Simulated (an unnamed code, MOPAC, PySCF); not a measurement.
Complex: HF (SMILES F) (first 2 atoms) with CH4 (SMILES C); geometry from B3LYP-D3(BJ)/def2-TZVP, rigid monomers moved along the line of their centres of mass till H2···C3 is 4.13 Å.
(charge 0, multiplicity 1):
```xyz
7

F     -0.30931    -0.02403    -0.31729
H     -0.24904    -0.01130     0.60756
C      0.11190    -0.03726     4.71909
H     -0.09137     0.97912     4.37929
H      0.18933    -0.03063     5.80475
H     -0.70296    -0.70299     4.43220
H      1.05481    -0.39346     4.30314
```

Counterpoise-corrected where a basis set is named; no monomer relaxation. Rows marked so take none.

Correlated levels freeze the cores. CBS: X⁻³ extrapolation of the correlation energy, Hartree–Fock from the larger set. Rows in 6-311+G**, 6-31G* carry no dispersion term and start afresh at each structure (6-31G* with six Cartesian d functions). The state that PM3, PM7 reach isn't checked; PM7 holds dispersion and hydrogen-bond terms.

Programs: unnamed code (Gaussian basis) for Hartree–Fock, density functionals and correlated methods; MOPAC for PM3, PM7 (differences of heats of formation); PySCF for 6-311+G** rows, 6-31G* rows, the dispersion terms.

Other levels give for the interaction energy: PBE/def2-TZVPPD -8.5; B3LYP/def2-TZVPPD -5.0; B3LYP-D3(BJ)/def2-TZVPPD -9.6; wB97M-V/def2-TZVPPD -9.7; CCSD(T)/CBS(aug-cc-pVDZ, aug-cc-pVTZ) -9.6 meV.

Common cheap choices:

```csv
level,interaction energy (meV),"less -9.6 (CCSD(T)/CBS(aug-cc-pVDZ, aug-cc-pVTZ))"
PM3,-2.2,7.4
PM7,-8.8,0.9
HF/6-31G*,-6.1,3.5
BP86/6-31G* (no counterpoise),-5.3,4.4
B3LYP/6-31G*,-5.1,4.5
B3LYP/6-31G* (no counterpoise),-6.1,3.6
B3LYP/6-311+G** (no counterpoise),-6.1,3.5
M06-2X/6-31G* (no counterpoise),-9.3,0.4
```

The unnamed code is a first-principles code.
